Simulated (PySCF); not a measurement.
# The electron affinity along group 16

All values are computed (PySCF 2.14, energy differences of UHF-based or UKS calculations, no spin-orbit coupling). Values in eV. The last column holds reference values (measured affinities from photodetachment; the arrow runs from anion to atom). Unmarked ones compare directly (S terms, centres of terms, or small fine structure); those marked * lie between the lowest fine-structure levels and include a spin-orbit shift.

| element | configurations | LDA | PBE | r2SCAN | MP2 (valence) | SCS-MP2 (valence) | CCSD(T) (valence) | reference |
| --- | --- | --- | --- | --- | --- | --- | --- | --- |
| O (aug-cc-pVTZ with one added diffuse shell each of s, p, d, f type, non-relativistic) | [He] 2s2 2p5 → [He] 2s2 2p4 | 2.107 | 1.832 | 1.552 | 1.433 | 1.397 | 1.352 | 1.461 |
| S (aug-cc-pV(T+d)Z with one added diffuse shell each of s, p, d, f type, non-relativistic) | [Ne] 3s2 3p5 → [Ne] 3s2 3p4 | 2.403 | 2.174 | 2.126 | 1.940 | 1.937 | 1.952 | 2.077 * |
| Se (aug-cc-pVTZ-PP with one added diffuse shell each of s, d, f type with ECP10MDF, ECP) | [Ar] 3d10 4s2 4p5 → [Ar] 3d10 4s2 4p4 | 2.330 | 2.079 | 2.052 | 1.853 | 1.850 | 1.902 | 2.021 * |
| Te (aug-cc-pVTZ-PP with one added diffuse shell each of d, f type with ECP28MDF, ECP) | [Kr] 4d10 5s2 5p5 → [Kr] 4d10 5s2 5p4 | 2.306 | 2.060 | 2.025 | 1.851 | 1.851 | 1.915 | 1.971 * |
| Po (aug-cc-pVTZ-PP with one added diffuse shell each of d, f type with ECP60MDF, ECP) | [Xe] 4f14 5d10 6s2 6p5 → [Xe] 4f14 5d10 6s2 6p4 | 2.211 | 1.950 | 1.868 | 1.694 | 1.696 | 1.773 | n/a |

The highest occupied level of the anion is positive for O⁻ at LDA, PBE, r2SCAN; S⁻ at LDA, PBE, r2SCAN; Se⁻ at LDA, PBE, r2SCAN; Te⁻ at LDA, PBE, r2SCAN; Po⁻ at LDA, PBE, r2SCAN, so there the basis helps to hold the electron.

For Po a determinant mixes LS terms or the coupling is close to jj, so these rows are model values.

"Valence" correlates the outer s and p shells and, in groups 3 to 12 and the f block, the outer d or f shell, open or full, or the next shell where the ion has no valence electron left; the wider scheme adds the next inner shell.
